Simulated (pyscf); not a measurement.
PySCF, gas phase, ωB97X-D3(BJ)/def2-SVP geometries.

For O=Cr(=O)=O (SMILES [O]=[Cr](=[O])=[O]) + CH₄ (SMILES C) → H₃C–Cr(=O)(=O)–OH (SMILES [CH3][Cr](=[O])(=[O])[OH]), an addition across a multiple bond or ene-type step (singlet surface; C–H broken, C–Cr, H–O formed), PBE/def2-TZVP gives ΔE‡ = 1.1 kJ/mol and ΔE = -154.5 kJ/mol (zero: the separated reactants). In which direction and how far do r²SCAN/def2-TZVP, B3LYP-D3(BJ)/def2-TZVP, ωB97M-D3(BJ)/def2-TZVP move these?

r²SCAN: ΔE‡ = -4.0 kJ/mol, ΔE = -173.2 kJ/mol; B3LYP-D3(BJ): ΔE‡ = 9.1 kJ/mol, ΔE = -175.2 kJ/mol; ωB97M-D3(BJ): ΔE‡ = 9.1 kJ/mol, ΔE = -181.1 kJ/mol. PBE's barrier lies among them. Its reaction energy lies over all of them, by 18.8 to 26.6 kJ/mol. On the reactant side the descent ends in an adduct with a C–Cr contact, 81.2 kJ/mol under the separated species and 85.5 kJ/mol under the saddle at ωB97X-D3(BJ)/def2-TZVP. At r²SCAN the saddle lies under the separated reactants, which points to a path from their complex (located at ωB97X-D3(BJ) alone). What is counted as formed (C–Cr) is already present as a longer contact in the reactant adduct; forming that adduct is a step of its own. At the saddle there is also a short Cr–H contact that neither side keeps. This is the saddle that the search found; another between the same sides may lie lower.
